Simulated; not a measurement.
Basis-set extrapolation for ClNO (PBE0-D4/def2-TZVP geometry, frozen core). Multiplicity 1, RHF reference.

```
                      def2-TZVPP   def2-QZVPP
                 HF  -588.767051  -588.785613
    MP2 correlation    -0.630241    -0.681577
CCSD(T) correlation    -0.673544    -0.723037
```

Energies in hartree. Use E(X) = E(∞) + A·exp(−7.88·√X) for Hartree–Fock and E(X) = E(∞) + B·X^(−2.97) for correlation, with X = 3 and 4.

Problem. What is the CCSD(T) energy at the basis-set limit?

Solution. HF limit: -588.785613 + (-0.018562) × 0.13774 = -588.78817. Correlation limit: -0.723037 + (-0.049493) × 0.74074 = -0.75970. Total: -589.54787 hartree, 281.7 kJ/mol below CCSD(T)/def2-TZVPP.

Wall-clock times of runs on this molecule (3 atoms): PBE0-D4/def2-TZVPP single point, 0.6 s; PBE0-D4/def2-TZVP vibrational analysis, 6.5 s. They ran on 2 threads of AMD EPYC 7R13. The hosts were shared, and the program was a development build.
